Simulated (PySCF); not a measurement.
# N2 (nitrogen) at CCSDT(Q)/STO-3G

What is the energy change on altering one bond length of N2 (nitrogen) at CCSDT(Q)/STO-3G? 

The calculation is run with PySCF 2.14.0.

### 1 The structure to begin with

The species is N2 (2 atoms), meant as a singlet with charge 0. As SMILES, `N#N`. The coordinates come from a PBE0-D4/def2-TZVP relaxation.

Bond lengths: N1–N2 1.090 Å.

### 2 A single-point energy at CCSDT(Q)/STO-3G

Contents of calc.py:

```python
from pyscf import gto, scf, cc

mol = gto.M(
    atom='''
N      0.879668    -0.284026     0.453156
N     -0.879668     0.284026    -0.453156
''',
    unit='bohr',
    max_memory=1860,
    verbose=3,
    spin=0,
    basis='sto-3g',
)

myscf = scf.RHF(mol)
myscf.conv_tol = 1e-10
myscf.kernel()
if not myscf.converged:
    myscf = myscf.newton().run(myscf.mo_coeff, myscf.mo_occ)

mycc = cc.CCSDT(myscf, frozen=2)
mycc.kernel()
e_bracket, e_q = mycc.ccsdt_q()
e_tot = mycc.e_tot + e_q
print('E = %.10f Eh' % e_tot)
```

Launch:

```
$ OMP_NUM_THREADS=1 python calc.py
```

The program printed:

```text
converged SCF energy = -107.493380391486
_make_eris_incore_RCCSDT

WARN: A large `blksize` is being used, which may cause large memory consumption
      for storing contraction intermediates. If memory is sufficient, consider using
      `pyscf.cc.rccsdt_highm.RCCSDT` instead.

WARN: A large `blksize_oovv` is being used, which may cause large memory consumption
      for storing contraction intermediates. If memory is sufficient, consider using
      `pyscf.cc.rccsdt_highm.RCCSDT` instead.

WARN: A large `blksize_oooo` is being used, which may cause large memory consumption
      for storing contraction intermediates. If memory is sufficient, consider using
      `pyscf.cc.rccsdt_highm.RCCSDT` instead.

RCCSDT converged
E(RCCSDT) = -107.6456903858528   E_corr = -0.1523099943671783
E_corr(same-spin) = -0.0282547166472063
E_corr(oppo-spin) = -0.124055277719972
_make_eris_incore_RCCSDT
E = -107.6474797032 Eh
```

It took 0.86 s on 1 thread of Arm Neoverse V1, shared host; peak memory 0.1 GiB.

### 3 The distorted shape

Contents of run.py:

```python
from pyscf import gto, scf, cc

mol = gto.M(
    atom='N 0.651726 -0.210428 0.335733; N -0.465500 0.150300 -0.239800',
    basis='sto-3g',
    verbose=4,
    max_memory=1860,
    charge=0,
)

myscf = scf.RHF(mol)
myscf.conv_tol = 1e-10
myscf.kernel()
if not myscf.converged:
    myscf = myscf.newton().run(myscf.mo_coeff, myscf.mo_occ)

mycc = cc.CCSDT(myscf, frozen=2)
mycc.kernel()
e_bracket, e_q = mycc.ccsdt_q()
energy = mycc.e_tot + e_q
print('E(%s) = %.9f' % ('CCSDT(Q)', energy))
```

Launch:

```
$ OMP_NUM_THREADS=1 python run.py
```

The program printed:

```text
PySCF version 2.14.0

[INPUT] num. atoms = 2
[INPUT] num. electrons = 14
[INPUT] charge = 0
[INPUT] spin (= nelec alpha-beta = 2S) = 0
[INPUT] symmetry False subgroup None
[INPUT] Mole.unit = angstrom
[INPUT] Symbol           X                Y                Z      unit          X                Y                Z       unit  Magmom
[INPUT]  1 N      0.651726000000  -0.210428000000   0.335733000000 AA    1.231583648258  -0.397651288940   0.634443420979 Bohr   0.0
[INPUT]  2 N     -0.465500000000   0.150300000000  -0.239800000000 AA   -0.879667510985   0.284025836522  -0.453156324671 Bohr   0.0

nuclear repulsion = 19.8314942374375
number of shells = 6
number of NR pGTOs = 30
number of NR cGTOs = 10
basis = sto-3g
ecp = {}

[... 29 lines left out ...]
converged SCF energy = -107.4287275449
[... 16 lines left out ...]
WARN: A large `blksize` is being used, which may cause large memory consumption
[... 3 lines left out ...]
WARN: A large `blksize_oovv` is being used, which may cause large memory consumption
[... 3 lines left out ...]
WARN: A large `blksize_oooo` is being used, which may cause large memory consumption
[... 13 lines left out ...]
Init t2, MP2 energy = -107.677697925714  E_corr(MP2) -0.248970380814
[... 12 lines left out ...]
RCCSDT converged
[... 5 lines left out ...]
E(CCSDT(Q)) = -107.657209656
```

Wall time 0.88 s (1 thread of Arm Neoverse V1, shared host); peak memory 0.1 GiB.

### 4 What came out

At CCSDT(Q)/STO-3G, 2 core orbitals frozen:

| quantity | value |
| --- | --- |
| first shape: total energy | -107.64748 Eh |
| first shape: dipole moment (Hartree–Fock density) | 0.00 D |
| first shape: HOMO energy (Hartree–Fock orbitals) | -14.74 eV |
| first shape: LUMO energy (Hartree–Fock orbitals) | 7.75 eV |
| first shape: HOMO–LUMO gap (Hartree–Fock orbitals) | 22.49 eV |
| first shape: correlation energy (2 core orbitals frozen) | -154.1 mEh |
| first shape: T1 diagnostic | 0.003 |
| distorted shape: total energy | -107.65721 Eh |
| distorted shape: dipole moment (Hartree–Fock density) | 0.00 D |
| distorted shape: HOMO energy (Hartree–Fock orbitals) | -12.21 eV |
| distorted shape: LUMO energy (Hartree–Fock orbitals) | 5.48 eV |
| distorted shape: HOMO–LUMO gap (Hartree–Fock orbitals) | 17.69 eV |
| distorted shape: correlation energy (2 core orbitals frozen) | -228.5 mEh |
| distorted shape: T1 diagnostic | 0.005 |
| energy change with the N1–N2 bond stretched from 1.090 to 1.308 Å | -0.265 eV |

**Reading.** With the N1–N2 bond stretched from 1.090 to 1.308 Å the energy falls by 0.26 eV (25.5 kJ/mol). The first shape isn't relaxed at this level, so the change isn't measured from a minimum. The minimal basis adds a large error of its own.
